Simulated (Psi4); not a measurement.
**C4H10S (1-butanethiol): B3LYP/6-31G(d) (Cartesian functions)**

Aim: the vertical singlet–triplet gap of C4H10S (1-butanethiol) at B3LYP/6-31G* (Cartesian functions), from 2 runs. 

The calculation is run with Psi4 1.11.

## (1) The molecule

C4H10S: 15 atoms, total charge 0, spin state singlet. As SMILES, `CCCCS`. Geometry: relaxed at PBE0-D4/def2-TZVP.

Bond lengths: C1–C2 1.519 Å, C2–C3 1.521 Å, C3–C4 1.516 Å, C4–S5 1.811 Å, C1–H6 1.093 Å, C1–H7 1.092 Å, C1–H8 1.093 Å, C2–H9 1.096 Å, C2–H10 1.096 Å, C3–H11 1.096 Å, C3–H12 1.095 Å, C4–H13 1.094 Å, C4–H14 1.093 Å, S5–H15 1.343 Å. Some angles: C1–C2–C3 112.7°, C2–C3–C4 112.6°, C3–C4–S5 114.4°, C1–C2–H9 109.7°, C1–C2–H10 109.7°, C3–C2–H9 109.4°, C3–C2–H10 109.2°, C2–C1–H6 111.1°, C2–C1–H7 111.5°, C2–C1–H8 111.1°.

## (2) Energy and gradient at B3LYP/6-31G(d) (Cartesian functions)

Input file c4h10s.xyz:

```xyz
15
C4H10S
C     -2.177500     0.034500     0.146000
C     -0.850100     0.015500    -0.592000
C      0.344200     0.092700     0.347100
C      1.667600     0.064700    -0.391700
S      3.123200     0.226900     0.673800
H     -2.257200    -0.810900     0.834800
H     -3.021300    -0.019300    -0.545300
H     -2.287200     0.949500     0.734500
H     -0.777800    -0.895400    -1.197500
H     -0.808900     0.852900    -1.298100
H      0.307500    -0.744500     1.054000
H      0.289500     1.004100     0.951200
H      1.740500     0.912500    -1.078900
H      1.763200    -0.840700    -0.995600
H      2.922200    -0.893000     1.387000
```

Input file calc.py:

```python
import psi4

psi4.set_memory(1600000000)
psi4.set_num_threads(1)
psi4.set_output_file('output.dat', False)

with open('c4h10s.xyz') as f:
    atoms = ''.join(f.readlines()[2:])
mol = psi4.geometry('0 1\n' + atoms + 'symmetry c1\nno_reorient\nno_com')

options = {'basis': '6-31G*', 'puream': False, 'e_convergence': 1e-09, 'd_convergence': 1e-08, 'scf_type': 'pk', 'dft_radial_points': 99, 'dft_spherical_points': 590}
psi4.set_options(options)

e, wfn = psi4.gradient('b3lyp', molecule=mol, return_wfn=True)
psi4.oeprop(wfn, 'LOWDIN_CHARGES', 'DIPOLE', 'MULLIKEN_CHARGES')
print('gradient / Eh bohr^-1')
print(e.np.round(6))
print(f'energy = {wfn.energy():.10f} Eh')
```

Started as:

```
$ python calc.py
```

output.dat, shortened:

```text
[...]
  Running in c1 symmetry.
[...]
  Nuclear repulsion =  223.871496066331815
[...]
  Multiplicity = 1
[...]
  Nalpha       = 25
  Nbeta        = 25
[...]
   @RKS iter   2:  -556.05468470301707    1.86771e-01   1.03015e-02 ADIIS/DIIS
[...]
   @RKS iter  12:  -556.64059912426978   -1.36424e-12   2.98511e-09 DIIS
[...]
  -Total Gradient:
     Atom            X                  Y                   Z
    ------   -----------------  -----------------  -----------------
       1        0.004035102528    -0.000139779937    -0.001729134082
       2        0.000279649066     0.000305878603     0.004476161796
       3        0.000521475693    -0.000330705799    -0.004322941849
[... 11 lines of this table left out ...]
      15        0.000292790495     0.003538184050    -0.002653548067
[...]
 Multipole Moments:
 ------------------------------------------------------------------------------------
     Multipole            Electronic (a.u.)      Nuclear  (a.u.)        Total (a.u.)
 ------------------------------------------------------------------------------------
 L = 1.  Multiply by 2.5417464519 to convert [e a0] to [Debye]
 Dipole X            :        -79.5413488           78.8902076           -0.6511412
 Dipole Y            :         -8.6240908            8.2958977           -0.3281931
 Dipole Z            :        -14.7044274           14.5193327           -0.1850947
 Magnitude           :                                                    0.7523002
[...]
  Mulliken Charges: (a.u.)
   Center  Symbol    Alpha    Beta     Spin     Total
       1     C     3.22073  3.22073  0.00000 -0.44145
       2     C     3.12545  3.12545  0.00000 -0.25091
       3     C     3.11894  3.11894  0.00000 -0.23789
[... 11 lines of this table left out ...]
      15     H     0.45480  0.45480  0.00000  0.09040
   Total alpha = 25.00000, Total beta = 25.00000, Total charge = -0.00000
  Lowdin Charges: (a.u.)
   Center  Symbol    Alpha    Beta     Spin     Total
       1     C     3.21363  3.21363  0.00000 -0.42726
[...]
```

Standard output:

```text
gradient / Eh bohr^-1
[[ 4.0350e-03 -1.4000e-04 -1.7290e-03]
 [ 2.8000e-04  3.0600e-04  4.4760e-03]
 [ 5.2100e-04 -3.3100e-04 -4.3230e-03]
 [ 1.4290e-03  2.3500e-04  6.8900e-03]
 [-1.1015e-02 -4.3820e-03 -4.5450e-03]
 [ 5.2400e-04  1.8170e-03 -1.5710e-03]
 [ 2.0580e-03  1.3500e-04  1.4030e-03]
 [ 5.7100e-04 -1.8720e-03 -1.3140e-03]
 [ 8.2000e-05  1.7480e-03  1.4320e-03]
 [ 1.1200e-04 -1.5880e-03  1.5900e-03]
 [ 2.9000e-04  1.6780e-03 -1.5920e-03]
 [ 2.7100e-04 -1.6330e-03 -1.1570e-03]
 [ 2.1700e-04 -1.0610e-03  1.4330e-03]
 [ 3.2800e-04  1.5510e-03  1.6610e-03]
 [ 2.9300e-04  3.5380e-03 -2.6540e-03]]
energy = -556.6405991243 Eh
```

Run time: 43 s. Hardware: 1 thread of Intel Xeon Platinum 8488C (Sapphire Rapids), shared host; peak memory 0.84 GiB.

## (3) The triplet

Input file input.in:

```
memory 1600 mb

molecule system {
  0 3
  C
  C 1 1.51888
  C 2 1.521256 1 112.6762
  C 3 1.515915 2 112.55551 1 179.63728
  S 4 1.811179 3 114.40897 2 177.46323
  H 1 1.093389 2 111.10775 3 -59.93326
  H 1 1.092149 6 107.7189 2 122.43656
  H 1 1.093431 7 107.72111 6 -115.6861
  H 2 1.096174 1 109.65937 7 -58.08509
  H 2 1.096136 9 106.05318 3 117.66747
  H 3 1.096339 4 109.23005 5 -60.74878
  H 3 1.094796 11 106.15598 4 -117.55679
  H 4 1.093766 3 110.4918 12 -62.39471
  H 4 1.092513 13 106.8125 3 121.03909
  H 5 1.342844 4 96.74584 14 -63.17921
  symmetry c1
  no_reorient
  no_com
}

set {
  basis                6-31G*
  reference            uks
  puream               false
  e_convergence        1e-09
  d_convergence        1e-08
  scf_type             pk
  dft_radial_points    99
  dft_spherical_points 590
  maxiter              200
}

gradient('b3lyp')
```

Started as:

```
$ psi4 -n 1 input.in input.out
```

input.out, shortened:

```text
[...]
  Running in c1 symmetry.
[...]
  Nuclear repulsion =  223.871490979575867
[...]
  Multiplicity = 3
[...]
  Nalpha       = 26
  Nbeta        = 24
[...]
   @UKS iter   2:  -555.01691412103128    9.42736e-01   1.47733e-02 DIIS/ADIIS
[...]
   @UKS iter  17:  -556.44245553331416   -1.70530e-12   3.30697e-09 DIIS
[...]
   @S^2 Expected:                2.000000000E+00
[...]
    Number of basis functions: 99
[...]
  -Total Gradient:
     Atom            X                  Y                   Z
    ------   -----------------  -----------------  -----------------
       1        0.000312840178     0.000428466107     0.005081763462
       2        0.000888849214    -0.005357539148    -0.001106814103
       3       -0.005366252404     0.004312889358     0.006048608280
[... 11 lines of this table left out ...]
      15       -0.062386209186    -0.007376447544     0.040456393508
[...]
```

Wall time 77 s (1 thread of Intel Xeon Platinum 8488C (Sapphire Rapids), shared host); peak memory 0.84 GiB.

## (4) What came out

Level: B3LYP/6-31G* (Cartesian functions).

| quantity | value |
| --- | --- |
| singlet: total energy | -556.64060 Eh |
| singlet: dipole moment | 1.91 D |
| singlet: HOMO energy | -6.33 eV |
| singlet: LUMO energy | 0.89 eV |
| singlet: HOMO–LUMO gap | 7.22 eV |
| singlet: largest force on an atom | 0.653 eV/Å |
| triplet: total energy | -556.44246 Eh |
| triplet: dipole moment | 1.80 D |
| triplet: HOMO energy (highest over α and β) | -1.24 eV |
| triplet: ⟨S²⟩ | 2.003 |
| triplet: largest force on an atom | 5.958 eV/Å |
| vertical energy of the triplet above the singlet | 5.392 eV |

**Reading.** At this shape the triplet lies 5.39 eV (124 kcal/mol) above the singlet. The largest force (singlet) is 0.65 eV/Å: the shape isn't a stationary point for this species at this level. Mulliken charges (singlet) run from -0.44 on C1 to +0.18 on H13.
